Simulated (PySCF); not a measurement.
Geometries of 3 isomers of C2H2ClF, from PBE0-D3(BJ)/def2-SVP geometry optimisation, gas phase in PySCF 2.14.0. One conformer each, no zero-point energy, no frequencies.

**Question.** Which isomer lies lowest at this level?
A.
```xyz
6
angstrom
F     -0.706    0.741    1.399
C     -0.562   -0.120    0.408
C      0.435   -0.064   -0.472
Cl     1.659    1.136   -0.429
H     -1.335   -0.893    0.368
H      0.509   -0.800   -1.274
```
B.
```xyz
6
angstrom
C     -0.749   -0.105    0.065
C      0.556    0.121   -0.024
F      1.138    1.187    0.487
Cl     1.682   -0.915   -0.805
H     -1.182   -1.003   -0.371
H     -1.382    0.619    0.579
```
C.
```xyz
6
angstrom
F     -1.659    0.498    0.559
C     -0.621   -0.244    0.200
C      0.530    0.312   -0.168
Cl     1.883   -0.639   -0.637
H     -0.806   -1.322    0.237
H      0.672    1.395   -0.190
```

**Answer.** B. That is 1-chloro-1-fluoroethylene, `C=C(F)Cl`, 2.9 kcal/mol below the next.

```tsv
SMILES	atoms numbered as above	E (Eh)	relative (kcal/mol)	relative (kJ/mol)	dipole (D)
C=C(F)Cl	[CH2:1]=[C:2]([F:3])[Cl:4]	-636.80810	0.0	0.0	1.15
F/C=C\Cl	[F:1]/[CH:2]=[CH:3]\[Cl:4]	-636.80352	2.9	12.0	2.06
F/C=C/Cl	[F:1]/[CH:2]=[CH:3]/[Cl:4]	-636.80257	3.5	14.5	0.18
```

Time and hardware: 3 timed runs behind this (PBE0-D3(BJ)/def2-SVP geometry optimisation; inputs of 6 atoms) needed 8.1 to 17 s of wall time each, on one thread of Arm Neoverse V1 (where recorded). Some hosts were shared with other jobs.
